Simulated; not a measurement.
Geometry (Å), basis def2-TZVPD:
```xyz
7

C     -0.25708     0.17154    -0.00050
O      0.25832     1.29780    -0.01295
O     -1.33003    -0.37085     0.00891
C      1.05466    -0.86856     0.00358
H      1.99464    -0.33387    -0.00521
H      0.90052    -1.44157     0.91321
H      0.89303    -1.45811    -0.89411
```

Output of a run of the program:

```
Functional definition: r2SCAN0
integrals: 0.07 GiB planned
869 factors; their error is unknown
mean field: 1.00 GiB planned
mean field evaluation 1: about -6209.3500 eV, gradient 3.5e1 eV
mean field evaluation 2: about -6207.7073 eV, gradient 4.2e1 eV
mean field evaluation 4: about -6213.5134 eV, gradient 3.8e0 eV
mean field evaluation 8: about -6213.5809 eV, gradient 3.6e-1 eV
mean field evaluation 16: about -6213.5946 eV, gradient 3.2e-3 eV
mean field -6213.59460524 eV, -228.3453900169 hartree, gradient 5.1e-5 eV, S^2 0.761528; 2 other end points of the search recorded, 0 dependent functions left out
the calculation of the forces begins
reference -6213.59462165 eV, -228.3453906199 hartree; 16, 15 occupied and 165, 166 virtual orbitals, 869 factors
Total energy: -6213.59462165 eV, -228.3453906199 hartree
Atom 0 at    -0.257076     0.171543    -0.000504 Å, force    -0.468446    -0.524097     0.006737 eV/Å
Atom 1 at     0.258319     1.297804    -0.012946 Å, force    -0.147736    -0.477982     0.004986 eV/Å
Atom 2 at    -1.330028    -0.370852     0.008906 Å, force     0.795506     0.572271    -0.008533 eV/Å
Atom 3 at     1.054655    -0.868555     0.003577 Å, force    -0.074337     0.322843    -0.002646 eV/Å
Atom 4 at     1.994645    -0.333871    -0.005212 Å, force    -0.056370    -0.090872     0.001065 eV/Å
Atom 5 at     0.900522    -1.441568     0.913207 Å, force    -0.024683     0.098094    -0.090964 eV/Å
Atom 6 at     0.893031    -1.458106    -0.894107 Å, force    -0.023935     0.099744     0.089355 eV/Å
Dipole moment:     0.535703    -0.281961     0.000360 e Å
```

Task: Write an input that produces this run.

Result: One answer among several that fit: 
Input:
```yaml
crystal:
  periodic: [false, false, false]
  atoms:
    - {symbol: C, position_ang: [-0.25707630, 0.17154252, -0.00050422]}
    - {symbol: O, position_ang: [0.25831869, 1.29780427, -0.01294596]}
    - {symbol: O, position_ang: [-1.33002752, -0.37085156, 0.00890574]}
    - {symbol: C, position_ang: [1.05465506, -0.86855523, 0.00357654]}
    - {symbol: H, position_ang: [1.99464496, -0.33387121, -0.00521180]}
    - {symbol: H, position_ang: [0.90052178, -1.44156834, 0.91320689]}
    - {symbol: H, position_ang: [0.89303133, -1.45810589, -0.89410728]}
basis:
  gaussian:
    orbitals: def2-TZVPD
hamiltonian:
  xc: {name: r2SCAN0}
magnetization: {spin_polarized: true, initial_magnetization: 1}
output: {forces: true}
```
